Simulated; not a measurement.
The input, for the program:

```yaml
crystal:
  periodic: [false, false, false]
  atoms:
    - {symbol: C, position_ang: [0.000000, 0.000000, 0.000000]}
    - {symbol: F, position_ang: [0.000000, 0.000000, 1.315900]}
basis:
  gaussian: {orbitals: STO-3G, point_charges: [{charge: 0.50, position_ang: [3.692, -0.400, 0.493]}]}
total_charge: 1
magnetization: {spin_polarized: false, initial_magnetization: 4}
correlation: {active_space: {window: {electrons: 6, orbitals: 6}, places: [1, 2]}}
```

```sh
$ dft run in.yaml --threads 1 --pin off --events-out ev --progress --plain --max-ram 2393MiB
```

(1) One thing in this input was set wrong on purpose, beside settings that are merely unusual. What is the gravest fault, and what does the program do?

Results:

(1) Two definitions of the active space. How the run ends: refused.
```
Error: invalid value for `correlation.active_space`: name one of window, places and ras
```

Time and hardware: the run behind this (2 atoms in its input) lasted 0.03 s of wall time on one thread of Arm Neoverse V1. The host was shared, and the program was a development build.
